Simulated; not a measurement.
Reactions of C$_{2}$H$_{9}$N$_{3}$, SMILES `NCC(N)N`.

Computed with an electronic-structure code on PBE0-D4/def2-TZVP structures; ΔE is electronic, products minus reactants. CBS: MP2 limit from def2 TZ/QZ plus the TZ coupled-cluster correction, frozen cores. This one scheme is used for every species, atoms too. No spin–orbit coupling; open shells (•) take unrestricted orbitals. Spin–orbit coupling would lower the free atoms: a little for C. Each species was taken in one conformer, which may not be the lowest.

(1) Order these by ΔE at CCSD(T)/CBS, lowest first. (Estimate.)
A. `NCC(N)N` + H₂ → `NCN` + CH₃NH₂
B. `NCC(N)N` + H₂ → `CC(N)N` + NH₃
C. `NCC(N)N` + H₂S → `NC(N)S` + CH₃NH₂
D. `NCC(N)N` + H₂ → `NCCN` + NH₃
E. `NCC(N)N` + H–F → `NCF` + `NCN`
F. `NCC(N)N` + CH₄ → `CC(N)CN` + NH₃
G. `NCC(N)N` → `[CH2]` (triplet) + `NC(N)N`
H. `NCC(N)N` → 2 C• + 9 H• + 3 N•

Largest T1 diagnostic: 0.011, for `[CH2]` (triplet).

Answers

(1) B (-0.94 eV), D (-0.67 eV), A (-0.32 eV), F (-0.12 eV), C (+0.26 eV), E (+0.35 eV), G (+4.39 eV), H (+52.81 eV).

Wall-clock times of runs on species here: PBE0-D4/def2-TZVP vibrational analysis (14 runs), 0.15 s to 3.5 min each. They ran on 2 to 4 threads of various AMD EPYC, Arm Neoverse and Intel Xeon processors (where recorded). Some shared hosts; development build.
